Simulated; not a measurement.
Input file:

```yaml
crystal:
  periodic: [false, false, false]
  atoms:
    - {symbol: B, position_ang: [0.000000, 0.000000, 0.000000]}
    - {symbol: F, position_ang: [0.000000, 0.000000, 1.707000]}
basis:
  gaussian: {orbitals: 6-31G}
correlation: {method: fic_mrcisd_q, electrons: all, active_space: {window: {electrons: 2, orbitals: 2}, states: [{multiplicity: 1, irrep: T2g, weights: [1]}]}}
scf: {lower_state_search: light}
```

```sh
$ dft run in.yaml --threads 1 --pin off --events-out ev --progress --plain --max-ram 2393MiB
```

**Question.** How does this run end?

**Answer.** Stopped by an error. The input was made wrong on purpose (irrep not in the group), so the run isn't a sound calculation of what was asked.
```
338 factors; integrals over basis functions are off by at most 5.2e-8 eV
mean field evaluation 1: about -3371.9502 eV, gradient 3.1e1 eV
mean field evaluation 2: about -3371.9519 eV, gradient 3.1e1 eV
mean field evaluation 4: about -3374.1974 eV, gradient 2.0e0 eV
mean field evaluation 8: about -3374.2268 eV, gradient 1.2e-3 eV
mean field -3374.22681622 eV, -124.0005483631 hartree, gradient 2.4e-6 eV, S^2 0.000000; 0 other end points of the search recorded, 0 dependent functions left out; unrestricted orbitals would lower it
reference -3374.22681622 eV, -124.0005483631 hartree; 7, 7 occupied and 11, 11 virtual orbitals, 338 factors
Error: the irrep T2g is not accepted for these orbitals, which take A1, B1, B2, A2, or 1 to 4
```

Cost: the run behind this (2 atoms in its input) lasted 0.09 s of wall time on one thread of Arm Neoverse V1. The host was shared, and the program was a development build.
